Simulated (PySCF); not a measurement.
Homolysis of single bonds, series SiF3-X. All species are isolated molecules in the gas phase. One relaxed conformer stands for each flexible species; it need not be the lowest. Strings in code marks are SMILES.

A: whole molecule (`F[SiH](F)F`)
B: radical fragment (`[CH3]`)
C: whole molecule (`C[Si](F)(F)F`)
D: radical fragment (`Cl[Si](F)F`)

Question: Order them by dipole moment (lowest first) at the level r2SCAN-D4/def2-TZVP (PySCF).

Answer: B (0.00 D), D (0.96 D), A (1.25 D), C (2.35 D)
